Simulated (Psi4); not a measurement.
# BHLYP/6-31G(d) (spherical functions) run of C4H7ClO (2-chloroethyl vinyl ether)

Aim: the vertical singlet–triplet gap of C4H7ClO (2-chloroethyl vinyl ether) at BHLYP/6-31G* (spherical functions), from 2 runs. Input form: a Python script.

Program for the calculation: Psi4 1.11.

1 further run of the same task is left out (set aside as unsound or not needed). Runs told in other sessions of the task aren't counted.

## 1. Starting point

The species is C4H7ClO (13 atoms), meant as a singlet with charge 0. SMILES: `C=COCCCl`. The coordinates come from a PBE0-D4/def2-TZVP relaxation. This is one conformer, not always the lowest.

Bond lengths: C1–C2 1.328 Å, C2–O3 1.347 Å, O3–C4 1.410 Å, C4–C5 1.508 Å, C5–Cl6 1.776 Å, C1–H7 1.081 Å, C1–H8 1.081 Å, C2–H9 1.084 Å, C4–H10 1.096 Å, C4–H11 1.096 Å, C5–H12 1.089 Å, C5–H13 1.089 Å. Some angles: C1–C2–O3 127.8°, C2–O3–C4 116.6°, O3–C4–C5 106.6°, C4–C5–Cl6 109.5°, C1–C2–H9 122.1°, O3–C2–H9 110.1°, C2–C1–H7 118.6°, C2–C1–H8 123.7°, O3–C4–H10 110.5°, O3–C4–H11 110.5°.

## 2. A single-point energy at BHLYP/6-31G(d) (spherical functions)

File c4h7clo.xyz:

```xyz
13
C4H7ClO
C      2.153940    -0.238330     0.567060
C      1.519120     0.786680     0.009150
O      0.213470     0.874840    -0.311790
C     -0.584410    -0.251350    -0.024760
C     -1.985660     0.087550    -0.468600
Cl    -3.061190    -1.287150    -0.140360
H      3.213270    -0.147440     0.761250
H      1.670210    -1.165790     0.841020
H      2.030720     1.705690    -0.254990
H     -0.564450    -0.472190     1.048720
H     -0.213600    -1.131510    -0.562690
H     -2.371250     0.949260     0.073940
H     -2.020180     0.289730    -1.537940
```

File c4h7clo.py:

```python
import psi4

psi4.set_memory('2200 MB')
psi4.set_num_threads(1)
psi4.set_output_file('run.log', False)

with open('c4h7clo.xyz') as f:
    atoms = ''.join(f.readlines()[2:])
molecule = psi4.geometry('0 1\n' + atoms + 'symmetry c1')

options = {'puream': True, 'e_convergence': 1e-09, 'd_convergence': 1e-08, 'scf_type': 'pk', 'dft_radial_points': 99, 'dft_spherical_points': 590}
psi4.set_options(options)

E, wfn = psi4.energy('bhhlyp/6-31G*', return_wfn=True)
print(f'total energy {E:.8f} hartree = {E * 27.211386:.5f} eV')
```

Run with:

```console
$ python c4h7clo.py
```

run.log:

```text
[...]
  Running in c1 symmetry.
[...]
  Nuclear repulsion =  277.781626051596788
[...]
  Multiplicity = 1
[...]
  Nalpha       = 28
  Nbeta        = 28
[...]
    Number of basis functions: 102
[...]
   @RKS iter   1:  -691.71941918017262   -4.78411e-01   5.07144e-03 ADIIS/DIIS
[...]
   @RKS iter  12:  -691.86466725916989   -4.54747e-12   4.57629e-09 DIIS
[...]
    Orbital Energies [Eh]
    ---------------------
    Doubly Occupied:
       1A   -102.785864     2A    -19.731255     3A    -10.656863
       4A    -10.652683     5A    -10.651839     6A    -10.574403
       7A     -9.877617     8A     -7.529255     9A     -7.521984
      10A     -7.521843    11A     -1.219333    12A     -0.986408
      13A     -0.884870    14A     -0.835831    15A     -0.736711
      16A     -0.666714    17A     -0.591938    18A     -0.588775
      19A     -0.561239    20A     -0.503560    21A     -0.492062
      22A     -0.477622    23A     -0.448764    24A     -0.418206
      25A     -0.412517    26A     -0.364643    27A     -0.361673
      28A     -0.286367
[...]
  @RKS Final Energy:  -691.86466725916989
   => Energetics <=
    Nuclear Repulsion Energy =            277.7816260515967883
    One-Electron Energy =               -1499.9819547175868593
    Two-Electron Energy =                 561.8959345997751598
    DFT Exchange-Correlation Energy =     -31.5602731929549734
    Empirical Dispersion Energy =           0.0000000000000000
    VV10 Nonlocal Energy =                  0.0000000000000000
    Total Energy =                       -691.8646672591698916
[...]
 Multipole Moments:
 ------------------------------------------------------------------------------------
     Multipole            Electronic (a.u.)      Nuclear  (a.u.)        Total (a.u.)
 ------------------------------------------------------------------------------------
 L = 1.  Multiply by 2.5417464519 to convert [e a0] to [Debye]
 Dipole X            :         -8.7267054            9.1640743            0.4373689
 Dipole Y            :         -2.3241333            2.6145007            0.2903674
 Dipole Z            :         -0.9511647            0.9278683           -0.0232964
 Magnitude           :                                                    0.5254974
[...]
```

On the terminal:

```text
total energy -691.86466726 hartree = -18826.59652 eV
```

Wall time 39 s (1 thread of Intel Xeon Platinum 8259CL at 2.50GHz (Skylake/Cascade Lake), shared host); peak memory 1 GiB.

## 3. The triplet: energy and forces at UBHLYP/6-31G(d) (spherical functions)

c4h7clo.xyz is that of step 2.

File run.py:

```python
import psi4

psi4.set_memory('2200 MB')
psi4.set_num_threads(1)
psi4.set_output_file('run.log', False)

with open('c4h7clo.xyz') as f:
    atoms = ''.join(f.readlines()[2:])
m = psi4.geometry('0 3\n' + atoms + 'symmetry c1')

psi4.set_options({
    'reference': 'uks',
    'puream': True,
    'e_convergence': 1e-09,
    'd_convergence': 1e-08,
    'scf_type': 'pk',
    'dft_radial_points': 99,
    'dft_spherical_points': 590,
    'maxiter': 100,
})

e_tot, wfn = psi4.gradient("bhhlyp/6-31G*", return_wfn=True)
print('gradient / Eh bohr^-1')
print(e_tot.np.round(6))
print(f'energy = {wfn.energy():.10f} Eh')
```

Run with:

```console
$ python run.py
```

run.log:

```text
[...]
  Running in c1 symmetry.
[...]
  Nuclear repulsion =  277.781626051596788
[...]
  Multiplicity = 3
[...]
  Nalpha       = 29
  Nbeta        = 27
[...]
    Number of basis functions: 102
[...]
   @UKS iter   1:  -691.21154274737000    2.94658e-02   7.22730e-03 ADIIS/DIIS
[...]
   @UKS iter  15:  -691.70176568072327   -1.59162e-11   9.15338e-09 DIIS
[...]
   @S^2 Observed:                2.009462922E+00
[...]
  @UKS Final Energy:  -691.70176568072327
   => Energetics <=
    Nuclear Repulsion Energy =            277.7816260515967883
    One-Electron Energy =               -1499.8151322004150643
    Two-Electron Energy =                 561.9178775023159460
    DFT Exchange-Correlation Energy =     -31.5861370342208900
    Empirical Dispersion Energy =           0.0000000000000000
    VV10 Nonlocal Energy =                  0.0000000000000000
    Total Energy =                       -691.7017656807232697
  UHF NO Occupations:
  HONO-2 :   27  A 1.9981023
  HONO-1 :   28  A 1.0000000
[...]
 Multipole Moments:
 ------------------------------------------------------------------------------------
     Multipole            Electronic (a.u.)      Nuclear  (a.u.)        Total (a.u.)
 ------------------------------------------------------------------------------------
 L = 1.  Multiply by 2.5417464519 to convert [e a0] to [Debye]
 Dipole X            :         -8.7319199            9.1640743            0.4321545
 Dipole Y            :         -2.5120076            2.6145007            0.1024931
 Dipole Z            :         -0.8753746            0.9278683            0.0524937
 Magnitude           :                                                    0.4472336
[...]
  -Total Gradient:
     Atom            X                  Y                   Z
    ------   -----------------  -----------------  -----------------
       1       -0.086886678364     0.156770377025    -0.083102486927
       2        0.066614014578    -0.175388446174     0.086310126121
       3        0.010646632048     0.013722781910    -0.003298411413
       4       -0.002138952047     0.003508314085    -0.001894217266
       5        0.000275844341    -0.007014779564     0.002920517395
       6        0.004155589263     0.004283085877    -0.000846537099
       7        0.005224375200     0.003295766368    -0.000210193057
       8       -0.005653173399    -0.003674914063     0.000269157786
       9        0.004528822677     0.006231066160    -0.001562592906
      10        0.002218069028    -0.000970241210     0.005727527844
      11        0.003944126733    -0.004239278691    -0.002257351187
      12       -0.002252410312     0.003216498259     0.002575357847
[...]
```

On the terminal:

```text
gradient / Eh bohr^-1
[[-0.086887  0.15677  -0.083102]
 [ 0.066614 -0.175388  0.08631 ]
 [ 0.010647  0.013723 -0.003298]
 [-0.002139  0.003508 -0.001894]
 [ 0.000276 -0.007015  0.002921]
 [ 0.004156  0.004283 -0.000847]
 [ 0.005224  0.003296 -0.00021 ]
 [-0.005653 -0.003675  0.000269]
 [ 0.004529  0.006231 -0.001563]
 [ 0.002218 -0.00097   0.005728]
 [ 0.003944 -0.004239 -0.002257]
 [-0.002252  0.003216  0.002575]
 [-0.00068   0.000264 -0.004634]]
energy = -691.7017656807 Eh
```

It took 85 s on 1 thread of Intel Xeon Platinum 8259CL at 2.50GHz (Skylake/Cascade Lake), shared host; peak memory 1 GiB.

## 4. Results

At BHLYP/6-31G* (spherical functions):

| quantity | value |
| --- | --- |
| singlet: total energy | -691.86467 Eh |
| singlet: dipole moment | 1.34 D |
| singlet: HOMO energy | -7.79 eV |
| singlet: LUMO energy | 2.32 eV |
| singlet: HOMO–LUMO gap | 10.11 eV |
| triplet: total energy | -691.70177 Eh |
| triplet: dipole moment | 1.14 D |
| triplet: HOMO energy (highest over α and β) | -3.42 eV |
| triplet: LUMO energy (lowest over α and β) | -2.00 eV |
| triplet: ⟨S²⟩ | 2.009 |
| triplet: largest force on an atom | 10.619 eV/Å |
| vertical energy of the triplet above the singlet | 4.433 eV |

What this shows: At this shape the triplet lies 4.43 eV (428 kJ/mol) above the singlet.
